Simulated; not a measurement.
Input file:

```yaml
crystal:
  periodic: [false, false, false]
  atoms:
    - {symbol: F, position_ang: [0.000000, 0.000000, -0.180200]}
    - {symbol: B, position_ang: [0.000000, 0.000000, -0.230200]}
    - {symbol: Ge, position_ang: [0.000000, 0.000000, 1.740900]}
basis:
  gaussian: {orbitals: STO-3G}
magnetization: {spin_polarized: false, initial_magnetization: 2}
correlation: {method: fci, electrons: outside_noble_gas}
```

```sh
$ dft run in.yaml --threads 1 --pin off --events-out ev --progress --plain --max-ram 2393MiB
```

One thing in this input was set wrong on purpose, beside settings that are merely unusual. What is the gravest fault, and what does the program do?

Atoms on top of each other. How the run ends: converged.
```
397 factors; integrals over basis functions are off by at most 6.3e-8 eV
mean field evaluation 1: about -49124.0169 eV, gradient 1.6e2 eV
mean field evaluation 2: about -49124.2811 eV, gradient 1.6e2 eV
mean field evaluation 4: about -49131.6171 eV, gradient 3.3e1 eV
mean field evaluation 8: about -49140.7925 eV, gradient 2.7e-1 eV
mean field evaluation 16: about -49140.4614 eV, gradient 5.5e0 eV
mean field evaluation 32: about -49140.8002 eV, gradient 7.9e-2 eV
mean field evaluation 64: about -49139.8243 eV, gradient 1.1e1 eV
mean field evaluation 96: about -49126.1022 eV, gradient 1.5e2 eV
mean field evaluation 128: about -49140.7840 eV, gradient 1.5e0 eV
mean field -49140.86975485 eV, -1805.8936546129 hartree, gradient 2.2e-6 eV, S^2 2.000000; 11 other end points of the search recorded, 0 dependent functions left out
mean field evaluation 160: about -49138.9082 eV, gradient 1.3e1 eV
mean field evaluation 192: about -49140.9456 eV, gradient 1.9e-1 eV
mean field evaluation 224: about -49134.2559 eV, gradient 8.9e0 eV
mean field evaluation 256: about -49140.9276 eV, gradient 3.1e-1 eV
determinant -49140.86975485 eV, -1805.8936546129 hartree, with singles and doubles -49142.31701489 eV, -1805.9468404382 hartree
determinant -49140.80022191 eV, -1805.8910993246 hartree, with singles and doubles -49142.90842518 eV, -1805.9685743657 hartree
16 core orbitals not correlated, not the lowest: weight in the atoms' cores, before any rotation towards them, 0.762 or more for the frozen orbitals, at most 0.219 for the correlated occupied ones
reference -49140.86975485 eV, -1805.8936546129 hartree; 8, 6 occupied and 4, 6 virtual orbitals, 397 factors
state -49142.91727104 eV, -1805.9688994452 hartree
16 core orbitals not correlated, not the lowest: weight in the atoms' cores, before any rotation towards them, 0.831 or more for the frozen orbitals, at most 0.096 for the correlated occupied ones
state -49142.97298569 eV, -1805.9709469208 hartree
Total energy: -49142.97298569 eV, -1805.9709469208 hartree
```

Timing: the calculation behind this (3 atoms in its input) took 5.5 s on one thread of Arm Neoverse V1. The host was shared, so the time is rough. The program was a development build.
